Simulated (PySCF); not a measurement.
Geometries of 2 isomers of C3H6ClF, from PBE0-D3(BJ)/def2-SVP geometry optimisation, gas phase in PySCF. One conformer each, no zero-point energy, no frequencies.

Problem. Which isomer lies lower at this level?
A.
```xyz
11
angstrom
F      1.312   -0.717    1.104
C      1.173   -0.260   -0.186
C     -0.035    0.641   -0.280
C     -1.331   -0.051    0.086
Cl    -1.759   -1.333   -1.091
H      1.059   -1.130   -0.853
H      2.091    0.285   -0.466
H     -0.101    1.053   -1.300
H      0.100    1.494    0.407
H     -1.245   -0.536    1.068
H     -2.171    0.654    0.108
```
B.
```xyz
11
angstrom
C     -0.050    1.272   -0.286
C      0.373   -0.019    0.371
C     -0.290   -1.261   -0.173
F      1.723   -0.153    0.232
Cl     0.031    0.093    2.145
H      0.494    2.112    0.166
H     -1.128    1.437   -0.163
H      0.190    1.227   -1.359
H      0.093   -2.145    0.354
H     -1.379   -1.209   -0.043
H     -0.058   -1.354   -1.244
```

Solution. B. That is `CC(C)(F)Cl` (2,2-chlorofluoropropane), 8.1 kcal/mol below the other.

```csv
SMILES,atoms numbered as above,E (Eh),relative (kcal/mol),relative (kJ/mol),dipole (D)
CC(C)(F)Cl,[CH3:1][C:2]([CH3:3])([F:4])[Cl:5],-677.29387,0.0,0.0,2.30
FCCCCl,[F:1][CH2:2][CH2:3][CH2:4][Cl:5],-677.28092,8.1,34.0,2.05
```

Time and hardware: of two timed runs behind this (PBE0-D3(BJ)/def2-SVP geometry optimisation; inputs of 11 atoms), the shorter took 14 s of wall time and the longer 27 s, on one thread (processor not recorded).
